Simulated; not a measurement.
## Rock-salt KF: static dielectric constant by level of theory

No measured value is used here.

| level (code) | value | cell (Å³/atom) |
|---|---|---|
| LDA | 5.44 | 17.20 |
| PBE | [?] | 19.91 |
| PBEsol | 6.19 | 18.68 |
| r²SCAN | 5.45 | 18.81 |

Some entries are withheld; supply them.


- PBE, value: 6.55

Each level is taken at its own relaxed cell. Cutoffs differ between the levels. The program's density-functional and Hartree–Fock values are scalar-relativistic unless marked +SOC, with PAW data made under PBE.
